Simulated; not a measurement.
## Equilibrium volume per atom of Si (R-3, No. 148; start mp-571520; another form than the element's usual one) at several levels of theory

No measured value is used here.

```json
[
 {"level (code)": "LDA", "value (Å³/atom)": "17.47"},
 {"level (code)": "PBE", "value (Å³/atom)": "18.22"},
 {"level (code)": "PBEsol", "value (Å³/atom)": "___"},
 {"level (code)": "PBE-D3(BJ)", "value (Å³/atom)": "17.55"},
 {"level (code)": "PBE-D4", "value (Å³/atom)": "17.58"}
]
```

### Question
Some entries are withheld; supply them.

### Answer

- PBEsol, value (Å³/atom): 17.73

LDA, PBE, PBEsol, PBE-D3(BJ), PBE-D4: the relaxation could not lower the start's symmetry, so the cell can be a saddle point above a distorted one. For dispersion-corrected PBE, the code warned that an interatomic distance lies near a switch of the dispersion term, which can move the cell. The program's density-functional and Hartree–Fock values are scalar-relativistic unless marked +SOC, with PAW data made under PBE.

A start named mp-… is a Materials Project structure, which can be a computed phase never made.
